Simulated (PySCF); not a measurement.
C2H6, triplet, at the geometry of the source list (a higher spin typed on purpose: for a closed-shell molecule this is an excited state); MP2/def2-SV(P) run with PySCF.

Starting point, a job that works:

The PySCF input:
```python
from pyscf import gto, scf, mp

mol = gto.M(
    atom='''
C    -0.752700    0.104800   -0.013400
C     0.752700   -0.104800    0.013400
H    -1.219900   -0.559000   -0.737500
H    -0.992800    1.130000   -0.286500
H    -1.186000   -0.097800    0.963600
H     0.992800   -1.130000    0.286500
H     1.219900    0.559000    0.737500
H     1.186000    0.097800   -0.963600
''',
    basis='def2-sv(p)',
    charge=0,
    spin=2,
    verbose=4,
)

mf = scf.UHF(mol)
mf.kernel()

pt = mp.MP2(mf)
pt.kernel()
print('E(MP2) = %.10f' % pt.e_tot)
```

It converges to -79.03277 Eh.

Edit:
```diff
     atom='''
-C    -0.752700    0.104800   -0.013400
-C     0.752700   -0.104800    0.013400
-H    -1.219900   -0.559000   -0.737500
-H    -0.992800    1.130000   -0.286500
-H    -1.186000   -0.097800    0.963600
-H     0.992800   -1.130000    0.286500
-H     1.219900    0.559000    0.737500
-H     1.186000    0.097800   -0.963600
+C    -1.42239685    0.19804330   -0.02532233
+C     1.42239685   -0.19804330    0.02532233
+H    -2.30527690   -1.05635690   -1.39367302
+H    -1.87612010    2.13539052   -0.54140653
+H    -2.24121518   -0.18481521    1.82094009
+H     1.87612010   -2.13539052    0.54140653
+H     2.30527690    1.05635690    1.39367302
+H     2.24121518    0.18481521   -1.82094009
 ''',
```

### Question
Predict the outcome of the edited job.

### Answer
Coordinates in bohr were typed where the program reads ångström. The run ends without an error, but with the wrong result: -78.40065 Eh against -79.03277 Eh for the correct input (396.7 kcal/mol). Signs: nuclear repulsion 22.47 Eh in place of 42.46 Eh; <S^2> 2.04 in place of 2.02; MP2 correlation energy -0.3417 Eh in place of -0.2878 Eh.

Edit:
```diff
     charge=0,
-    spin=2,
+    spin=3,
 )
```

### Question
What does the program do after this edit?

### Answer
spin was given the multiplicity 2S+1, but PySCF reads 2S. The program stops before any SCF cycle: `RuntimeError: Electron number 18 and spin 3 are not consistent`.

Edit:
```diff
     spin=2,
+    unit='Bohr',
 )
```

### Question
What does the program do after this edit?

### Answer
unit='Bohr' was typed over coordinates in ångström. The run ends without an error, but with the wrong result: -74.25356 Eh against -79.03277 Eh for the correct input (4.78 Eh). Signs: nuclear repulsion 80.23 Eh in place of 42.46 Eh; <S^2> 2.01 in place of 2.02; MP2 correlation energy -0.2475 Eh in place of -0.2878 Eh.

Edit:
```diff
 mf = scf.UHF(mol)
+mf.max_cycle = 4
 mf.kernel()
```

### Question
What does the program do after this edit?

### Answer
max_cycle is too small for the SCF. The run doesn't converge: `SCF not converged.`.
